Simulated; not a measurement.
# ClNO: the cost of one run

The runs use an electronic-structure code, Gaussian basis; cc-pV(Q+d)Z, core rule «outside noble gas», up to 7 orbitals frozen.

Plan: UHF; CCSD(T) on RHF; CCSD(T) on UHF; BCCD(T) on RHF; CASSCF and NEVPT2, 18 electrons in 12 orbitals.

18 further runs of the same task are left out: 1 that didn't finish, 17 set aside as unsound or not needed.

### Step 1. The system

The geometry is an MP2(full)/6-31G* stationary point (not a proven minimum).

3 atoms, charge 0, spin multiplicity 1.

Atoms are counted from 1 here; the program's logs count them from 0.

Bond lengths: N2–O3 1.156 Å.

### Step 2. UHF

Input file in.yaml:

```yaml
crystal:
  periodic: [false, false, false]
  atoms:
    - {symbol: Cl, position_ang: [-0.525778, -0.940044, 0.000000]}
    - {symbol: N, position_ang: [0.011946, 1.018284, 0.000000]}
    - {symbol: O, position_ang: [1.154610, 1.191582, 0.000000]}
basis:
  gaussian: {orbitals: "cc-pV(Q+d)Z.json"}
magnetization: {spin_polarized: true, initial_magnetization: 0}
hamiltonian: {xc: hf}
output: {orbitals: {seedname: orbitals}}
```

Launch:

```bash
$ dft run in.yaml --threads 1 --pin off --events-out ev --progress --plain --max-ram 4096MiB --backend cpu
```

Q: Estimate wall time and peak memory on 1 thread of AMD EPYC 7R13, shared host.

About 29 s, with a peak of 0.45 GiB.
